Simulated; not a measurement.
C4H4S (`C=C1C=C1S`), one more setting.

```yaml
crystal:
  periodic: [false, false, false]
  atoms:
    - {symbol: C, position_ang: [0.765456, 0.477372, -1.386285]}
    - {symbol: C, position_ang: [0.354667, -0.182441, -0.312325]}
    - {symbol: C, position_ang: [0.338573, -1.279645, 0.596453]}
    - {symbol: C, position_ang: [-0.477095, -0.271178, 0.853427]}
    - {symbol: S, position_ang: [-1.663188, 0.409711, 1.862574]}
    - {symbol: H, position_ang: [0.355263, 1.448183, -1.631055]}
    - {symbol: H, position_ang: [1.520078, 0.059211, -2.038965]}
    - {symbol: H, position_ang: [0.712865, -2.246756, 0.886579]}
    - {symbol: H, position_ang: [-1.818118, 1.539342, 1.152597]}
basis:
  gaussian: {orbitals: aug-cc-pVDZ}
total_charge: 1
magnetization: {spin_polarized: true, initial_magnetization: 1}
hamiltonian: {xc: {name: revPBE}}
output: {forces: true}
```

```sh
$ dft run in.yaml --threads 2 --pin off --events-out ev --progress --plain --max-ram 4352MiB
```

Shortened log:

```
Functional definition: revPBE
1502 factors; their error is unknown
mean field evaluation 1: about -15001.4399 eV, gradient 7.2e1 eV
mean field evaluation 2: about -14540.4889 eV, gradient 2.5e2 eV
mean field evaluation 4: about -15030.7726 eV, gradient 2.8e1 eV
mean field evaluation 8: about -15035.2727 eV, gradient 7.2e-1 eV
mean field evaluation 16: about -15035.2284 eV, gradient 5.9e-4 eV
mean field -15035.22836015 eV, -552.5344509917 hartree, gradient 2.2e-5 eV, S^2 0.756339; 1 other end points of the search recorded, 0 dependent functions left out
reference -15035.22845970 eV, -552.5344546502 hartree; 22, 21 occupied and 133, 134 virtual orbitals, 1502 factors
Total energy: -15035.22845970 eV, -552.5344546502 hartree
Atom 0 at     0.765456     0.477372    -1.386285 Å, force     0.980248     1.366477    -2.387850 eV/Å
Atom 1 at     0.354667    -0.182441    -0.312325 Å, force    -1.200750    -2.358909     3.485721 eV/Å
Atom 2 at     0.338573    -1.279645     0.596453 Å, force     1.961093    -1.581827    -1.299598 eV/Å
Atom 3 at    -0.477095    -0.271178     0.853427 Å, force    -2.135881     2.923410     0.443689 eV/Å
Atom 4 at    -1.663188     0.409711     1.862574 Å, force    -0.028586    -0.701732     0.605449 eV/Å
Atom 5 at     0.355263     1.448183    -1.631055 Å, force    -0.187123     0.526558    -0.182110 eV/Å
Atom 6 at     1.520078     0.059211    -2.038965 Å, force     0.416826    -0.189440    -0.397169 eV/Å
Atom 7 at     0.712865    -2.246756     0.886579 Å, force     0.275391    -0.617235     0.136996 eV/Å
Atom 8 at    -1.818118     1.539342     1.152597 Å, force    -0.081218     0.632699    -0.405129 eV/Å
Dipole moment:     0.236056     0.004083    -0.313458 e Å
```

It took 6.5 s on 2 threads of an Arm Neoverse V1 on a shared host, with 0.24 GiB of host memory at the peak.
